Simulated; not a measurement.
Born–Oppenheimer molecular dynamics of C$_{3}$H$_{4}$ClFO (10 atoms, charge 0, multiplicity 1). It starts at the highest image of a converged band. Of that band: Neighbouring images differ by up to 2.5 eV, so the band resolves the path poorly. A vibrational analysis at the climbing image gives one clearly imaginary mode, 1079i cm⁻¹: a first-order saddle point.

Theory: UKS r2SCAN-D4/STO-3G.

- ensemble: NVE (velocity Verlet)
- time step: 0.5 fs
- steps asked: 200
- starting velocities drawn for: 100 K
- seed: 7578

Frames 1 fs apart, positions in Å, forces in eV/Å.

Velocities at 80.0 fs (Å/ps):

```
F -2.01 -4.19 2.65
C 4.29 2.58 22.34
Cl -2.18 2.31 -1.97
C 2.95 -2.92 -13.55
C 12.71 15.79 -4.08
O -8.17 -6.18 -0.65
H -12.79 6.49 -41.64
H -10.11 -5.25 5.36
H -26.86 -72.47 103.37
H 56.05 -17.03 -93.72
```

```xyz
10
Properties=species:S:1:pos:R:3:forces:R:3 time_fs=80.0 energy_less_start_eV=-2.376 T=2395
F -0.848 -1.415 1.285 0.36 0.57 -0.74
C 0.070 -0.645 0.605 0.34 1.46 2.24
Cl 1.768 -1.575 0.893 -0.49 0.66 -0.19
C -0.144 -0.176 -0.866 -2.45 -0.73 -0.73
C -0.136 1.240 -0.358 -1.88 8.68 0.97
O -0.014 0.868 1.089 1.50 -3.12 -1.00
H 0.548 -0.519 -1.651 0.02 0.15 0.12
H -1.214 -0.349 -1.111 0.38 -0.89 -0.57
H -1.199 2.122 -0.185 2.83 -3.93 -1.73
H 0.572 2.095 -0.864 -0.61 -2.84 1.63
10
Properties=species:S:1:pos:R:3:forces:R:3 time_fs=81.0 energy_less_start_eV=-2.469 T=2485
F -0.850 -1.419 1.287 0.36 0.59 -0.58
C 0.074 -0.642 0.628 0.20 1.56 0.85
Cl 1.766 -1.573 0.891 -0.33 0.58 -0.07
C -0.142 -0.179 -0.880 -2.55 -0.40 0.08
C -0.124 1.259 -0.362 -2.06 6.74 0.74
O -0.022 0.861 1.089 1.97 -2.94 -0.69
H 0.535 -0.512 -1.692 -0.06 0.16 0.44
H -1.222 -0.358 -1.108 0.63 -0.75 -0.50
H -1.211 2.031 -0.091 3.21 -2.99 -2.62
H 0.624 2.064 -0.949 -1.37 -2.54 2.36
10
Properties=species:S:1:pos:R:3:forces:R:3 time_fs=82.0 energy_less_start_eV=-2.610 T=2620
F -0.852 -1.423 1.290 0.36 0.61 -0.41
C 0.079 -0.637 0.652 0.04 1.60 -0.48
Cl 1.764 -1.570 0.889 -0.16 0.49 0.06
C -0.142 -0.182 -0.893 -2.45 0.05 0.84
C -0.114 1.284 -0.365 -2.12 3.95 0.47
O -0.028 0.852 1.087 2.42 -2.74 -0.17
H 0.522 -0.503 -1.728 -0.09 0.15 0.69
H -1.224 -0.375 -1.110 0.69 -0.60 -0.44
H -1.194 1.913 -0.022 3.04 -1.66 -3.35
H 0.664 2.010 -1.011 -1.72 -1.85 2.79
10
Properties=species:S:1:pos:R:3:forces:R:3 time_fs=83.0 energy_less_start_eV=-2.682 T=2685
F -0.853 -1.427 1.292 0.38 0.64 -0.25
C 0.084 -0.631 0.676 -0.17 1.49 -1.71
Cl 1.762 -1.568 0.887 0.00 0.41 0.18
C -0.144 -0.186 -0.906 -2.15 0.50 1.57
C -0.105 1.311 -0.368 -1.60 0.49 0.05
O -0.033 0.842 1.086 2.81 -2.42 0.48
H 0.508 -0.493 -1.758 -0.01 0.10 0.84
H -1.219 -0.397 -1.116 0.53 -0.45 -0.40
H -1.147 1.778 0.015 1.89 0.10 -3.62
H 0.687 1.938 -1.047 -1.67 -0.86 2.86
10
Properties=species:S:1:pos:R:3:forces:R:3 time_fs=84.0 energy_less_start_eV=-2.460 T=2467
F -0.854 -1.430 1.293 0.41 0.70 -0.11
C 0.088 -0.625 0.698 -0.39 1.19 -2.82
Cl 1.759 -1.565 0.885 0.14 0.35 0.29
C -0.148 -0.189 -0.918 -1.66 0.85 2.21
C -0.098 1.339 -0.371 0.02 -3.30 -0.56
O -0.037 0.830 1.085 3.06 -1.92 1.10
H 0.494 -0.482 -1.780 0.14 0.01 0.86
H -1.210 -0.423 -1.126 0.20 -0.31 -0.36
H -1.084 1.645 0.018 -0.77 2.10 -3.08
H 0.694 1.857 -1.056 -1.16 0.34 2.46
10
Properties=species:S:1:pos:R:3:forces:R:3 time_fs=85.0 energy_less_start_eV=-1.826 T=1861
F -0.856 -1.432 1.295 0.47 0.77 0.01
C 0.092 -0.617 0.717 -0.62 0.73 -3.76
Cl 1.757 -1.562 0.883 0.26 0.32 0.38
C -0.153 -0.191 -0.928 -1.07 0.98 2.71
C -0.090 1.365 -0.374 2.21 -6.53 -0.94
O -0.038 0.817 1.084 3.11 -1.20 1.53
H 0.481 -0.471 -1.794 0.36 -0.10 0.77
H -1.199 -0.453 -1.140 -0.19 -0.17 -0.31
H -1.029 1.532 -0.008 -4.49 3.58 -1.83
H 0.691 1.780 -1.042 -0.04 1.61 1.44
10
Properties=species:S:1:pos:R:3:forces:R:3 time_fs=86.0 energy_less_start_eV=-1.183 T=1249
F -0.857 -1.435 1.297 0.54 0.85 0.09
C 0.096 -0.608 0.734 -0.83 0.17 -4.51
Cl 1.754 -1.559 0.881 0.35 0.29 0.45
C -0.159 -0.193 -0.936 -0.51 0.87 3.01
C -0.081 1.385 -0.378 2.08 -8.37 0.17
O -0.038 0.803 1.085 2.93 -0.27 1.63
H 0.471 -0.461 -1.801 0.59 -0.20 0.62
H -1.189 -0.484 -1.156 -0.47 0.00 -0.24
H -1.016 1.452 -0.051 -6.29 3.93 -1.16
H 0.687 1.719 -1.014 1.63 2.73 -0.06
10
Properties=species:S:1:pos:R:3:forces:R:3 time_fs=87.0 energy_less_start_eV=-1.021 T=1088
F -0.857 -1.437 1.299 0.62 0.93 0.15
C 0.099 -0.600 0.747 -1.04 -0.46 -5.09
Cl 1.752 -1.556 0.880 0.44 0.25 0.49
C -0.165 -0.194 -0.942 -0.13 0.63 3.12
C -0.071 1.399 -0.381 -1.63 -9.13 2.38
O -0.036 0.789 1.086 2.58 0.80 1.43
H 0.468 -0.453 -1.801 0.75 -0.28 0.49
H -1.184 -0.515 -1.175 -0.53 0.20 -0.14
H -1.060 1.409 -0.107 -4.05 3.75 -1.60
H 0.699 1.683 -0.987 2.98 3.31 -1.23
10
Properties=species:S:1:pos:R:3:forces:R:3 time_fs=88.0 energy_less_start_eV=-1.203 T=1260
F -0.858 -1.438 1.301 0.70 1.01 0.18
C 0.101 -0.592 0.756 -1.25 -1.14 -5.52
Cl 1.750 -1.553 0.878 0.52 0.21 0.52
C -0.172 -0.194 -0.944 0.07 0.40 3.04
C -0.062 1.405 -0.383 -4.92 -9.07 3.18
O -0.032 0.775 1.088 2.15 1.92 1.08
H 0.471 -0.447 -1.797 0.80 -0.32 0.44
H -1.184 -0.544 -1.195 -0.35 0.41 0.01
H -1.142 1.403 -0.178 -0.35 3.53 -1.92
H 0.738 1.679 -0.971 2.62 3.06 -1.01
10
Properties=species:S:1:pos:R:3:forces:R:3 time_fs=89.0 energy_less_start_eV=-1.436 T=1484
F -0.857 -1.439 1.303 0.78 1.07 0.19
C 0.102 -0.584 0.761 -1.45 -1.88 -5.82
Cl 1.748 -1.550 0.877 0.58 0.18 0.53
C -0.178 -0.195 -0.945 0.22 0.21 2.83
C -0.056 1.404 -0.383 -5.58 -8.23 2.13
O -0.027 0.763 1.091 1.71 3.01 0.74
H 0.482 -0.444 -1.789 0.71 -0.32 0.51
H -1.187 -0.570 -1.215 -0.05 0.63 0.16
H -1.228 1.430 -0.267 2.41 3.13 -1.55
H 0.802 1.703 -0.964 0.67 2.19 0.28
10
Properties=species:S:1:pos:R:3:forces:R:3 time_fs=90.0 energy_less_start_eV=-1.586 T=1631
F -0.857 -1.440 1.305 0.84 1.13 0.17
C 0.102 -0.579 0.761 -1.62 -2.62 -5.95
Cl 1.747 -1.546 0.876 0.60 0.18 0.53
C -0.184 -0.194 -0.943 0.44 0.07 2.53
C -0.055 1.396 -0.380 -4.85 -6.90 0.59
O -0.021 0.752 1.094 1.28 3.96 0.47
H 0.500 -0.445 -1.775 0.50 -0.29 0.65
H -1.190 -0.589 -1.233 0.24 0.81 0.30
H -1.292 1.487 -0.370 3.96 2.51 -0.76
H 0.872 1.748 -0.954 -1.39 1.14 1.46
10
Properties=species:S:1:pos:R:3:forces:R:3 time_fs=91.0 energy_less_start_eV=-1.736 T=1778
F -0.856 -1.439 1.307 0.87 1.16 0.12
C 0.101 -0.575 0.756 -1.75 -3.24 -5.90
Cl 1.745 -1.543 0.875 0.60 0.20 0.51
C -0.190 -0.194 -0.939 0.77 -0.04 2.23
C -0.058 1.383 -0.377 -3.88 -5.34 -0.64
O -0.014 0.744 1.098 0.87 4.67 0.26
H 0.522 -0.448 -1.756 0.24 -0.23 0.79
H -1.192 -0.601 -1.249 0.40 0.92 0.39
H -1.318 1.567 -0.480 4.65 1.74 0.16
H 0.929 1.804 -0.930 -2.76 0.16 2.07
```

Of the whole run (100 fs, mean temperature of the second half 2157 K): The conserved energy stayed within 3.1 meV per atom of its start (net change -0.13 meV per atom), so there is no drift, though single steps change it by up to 34 meV in the whole system, a sign of fast motions only just resolved. The system heated up, since it started high on the potential surface and ran downhill. A run of 0.1 ps of so small a system gives no equilibrium averages. The orbitals stay closed-shell, which can raise the energy where a bond breaks towards radicals; this wasn't checked here. Limits of this set-up: minimal basis.

Run time: 11 min on 1 CPU thread of a shared host.
